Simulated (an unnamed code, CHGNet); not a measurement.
## Wurtzite CdS: equilibrium volume per atom by level of theory

No measured value is used here.

| level (code) | value (Å³/atom) |
|---|---|
| CHGNet 0.3.0 | 26.23 |
| LDA (unnamed code) | 23.85 |
| PBE (unnamed code) | 26.04 |
| PBEsol (unnamed code) | 24.71 |
| revPBE (unnamed code) | 26.82 |
| PBE-D3(BJ) (unnamed code) | 25.08 |
| PBEsol-D3(BJ) (unnamed code) | 24.00 |
| rVV10 (unnamed code) | 26.14 |
| r²SCAN-D4 (unnamed code) | 25.11 |
| HSE06 (unnamed code) | 25.51 |

Cutoffs and k meshes differ between the levels. The unnamed code's density-functional and Hartree–Fock values are scalar-relativistic unless marked +SOC, with PAW data made under PBE.

Machine-learned potentials (CHGNet 0.3.0) are trained on DFT data: a solid inside that data is no test of them.

The unnamed code is an electronic-structure program.
